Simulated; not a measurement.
The same path of CH6OSi (9 atoms, charge 0, multiplicity 1) was run twice with different band settings. Lost on the way: Si1–H2, Si1–H3. Made: H2–H3.

These are results of RKS B3LYP-D4/6-31G*, not measurements.

Relaxed end points:

```xyz
9
Properties=species:S:1:pos:R:3
Si -0.002 0.031 0.222
H -0.174 0.052 1.707
H 1.468 -0.003 -0.045
C -0.766 1.554 -0.550
H -1.832 1.630 -0.307
H -0.269 2.462 -0.188
H -0.668 1.528 -1.640
O -0.768 -1.292 -0.453
H -0.490 -2.159 -0.128
```

```xyz
9
Properties=species:S:1:pos:R:3
Si -1.282 -0.157 0.479
H 1.813 0.244 1.452
H 2.066 0.572 0.833
C -0.988 1.411 -0.570
H -1.939 1.693 -1.050
H -0.676 2.264 0.044
H -0.255 1.249 -1.369
O -1.055 -1.281 -0.753
H -1.187 -2.192 -0.448
```

Common settings: movable images 7; climbing image yes; spring 5.0 eV/Å²; optimiser quadratic models (default); force threshold 0.05 eV/Å; iteration limit 60; end points relaxed.

| run | start path |
| --- | --- |
| 1 | through a guess of the saddle point |
| 2 | straight line |

Problem. What does each run give, and how far can it be trusted?

Solution. Run 1: converged after 11 iterations, highest image 3.138 eV above the first end. Neighbouring images differ by up to 1.4 eV, so the band resolves the path poorly. A vibrational analysis at the climbing image gives one clearly imaginary mode, 1342i cm⁻¹: a first-order saddle point.
Run 2: converged after 12 iterations, highest image 3.138 eV above the first end. Neighbouring images differ by up to 1.9 eV, so the band resolves the path poorly. Another band between the same ends (7 images) ends at a top of the same energy, where a vibrational analysis finds 1 clearly imaginary mode.
The orbitals stay closed-shell, which can raise the energy where a bond breaks towards radicals; this wasn't checked here.

Wall times: B3LYP-D4/6-31G* relaxation (2 runs, 9 atoms), 13 to 14 s each; B3LYP-D4/6-31G* vibrational analysis, 65 s; B3LYP-D4/6-31G* path search (2 runs, 9 atoms), 2.4 min each. They ran on one thread of AMD EPYC 7R43 (Zen 3). Launch command: `dft run input.yaml --threads 1 --pin off --max-ram 2048MiB --backend cpu --events-out ev --progress --plain --runs-dir out`. The times give a sense of scale, and aren't a controlled comparison. The hosts were shared, so the times are rough. The program was a development build.
